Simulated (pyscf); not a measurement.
One four-centre exchange on the singlet surface with elements of a group swapped. ωB97M-D3(BJ)/def2-TZVP, eV, from the separated reactants. Structures and frequencies: ωB97X-D3(BJ)/def2-SVP in PySCF.

```json
[
 {"step": "HO–Ti(OH)(Cl)–Cl + HCl → HO–Ti(Cl)(Cl)–Cl + H₂O", "barrier": "0.28", "reaction energy": "-0.14", "imaginary mode (i cm⁻¹)": "809"},
 {"step": "HO–Ti(OH)(F)–F + HF → HO–Ti(F)(F)–F + H₂O", "barrier": "[?]", "reaction energy": "[?]", "imaginary mode (i cm⁻¹)": "650"}
]
```

Q: Some entries are withheld; supply them.

A: 
- HO–Ti(OH)(F)–F + HF → HO–Ti(F)(F)–F + H₂O, barrier: -0.10
- HO–Ti(OH)(F)–F + HF → HO–Ti(F)(F)–F + H₂O, reaction energy: -0.47

Row 1: On the reactant side the descent ends in a complex, 0.27 eV under the separated species and 0.42 eV under the saddle at ωB97X-D3(BJ)/def2-TZVP. On the product side the descent ends in an adduct with a O–Ti contact (not fully relaxed), 0.44 eV under the separated species and 0.84 eV under the saddle at ωB97X-D3(BJ)/def2-TZVP. Row 2: On the reactant side the descent ends in a complex, 0.34 eV under the separated species and 0.21 eV under the saddle at ωB97X-D3(BJ)/def2-TZVP. On the product side the descent ends in an adduct with a O–Ti contact (not fully relaxed), 0.58 eV under the separated species and 0.90 eV under the saddle at ωB97X-D3(BJ)/def2-TZVP. Each row is the saddle that its search found.
